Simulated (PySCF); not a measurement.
Molfile (atoms numbered from 1):
```
C3H3N
     RDKit          3D

  7  6  0  0  0  0  0  0  0  0999 V2000
    0.2448   -0.1703    2.4830 C   0  0  0  0  0  0  0  0  0  0  0  0
    0.1816    0.0890    1.3367 N   0  0  0  0  0  0  0  0  0  0  0  0
    0.1209    0.4415    0.0119 C   0  0  0  0  0  0  0  0  0  0  0  0
   -0.1827   -0.4179   -0.9634 C   0  0  0  0  0  0  0  0  0  0  0  0
    0.3425    1.4948   -0.1875 H   0  0  0  0  0  0  0  0  0  0  0  0
   -0.2137   -0.0727   -1.9977 H   0  0  0  0  0  0  0  0  0  0  0  0
   -0.4017   -1.4665   -0.7515 H   0  0  0  0  0  0  0  0  0  0  0  0
  1  2  3  0
  2  3  1  0
  3  4  2  0
  3  5  1  0
  4  6  1  0
  4  7  1  0
M  CHG  2   1  -1   2   1
M  END
```

Geometry: PBE0-D3(BJ)/def2-SVP; GIAO absolute shieldings from PySCF 2.14, gas phase, non-relativistic, averaged over equivalent atoms.

At PBE0/pcSseg-0 (42 basis functions, 1.5 s wall time on 1 thread of an Intel Xeon 6975P-C, shared host):
| atoms | σ (ppm) |
| --- | --- |
| C1 | -6.5 |
| C4 | 56.7 |
| C3 | 60.5 |
| N2 | 57.2 |
| H5 | 26.48 |
| H7 | 26.49 |
| H6 | 26.96 |

Estimate the result of repeating the calculation with PBE/pcSseg-2.

Results:


| atoms | σ at PBE/pcSseg-2 | change |
| --- | --- | --- |
| C1 | -12.1 | -5.6 |
| C4 | 49.5 | -7.2 |
| C3 | 52.0 | -8.5 |
| N2 | 50.2 | -7.0 |
| H5 | 25.08 | -1.40 |
| H7 | 25.42 | -1.07 |
| H6 | 25.72 | -1.24 |

The largest change is at C3 (alkene CH). Cost: 186 basis functions, 13 s wall time on 1 thread of an Intel Xeon Platinum 8488C, shared host. The order of the carbon signals is the same at both levels.
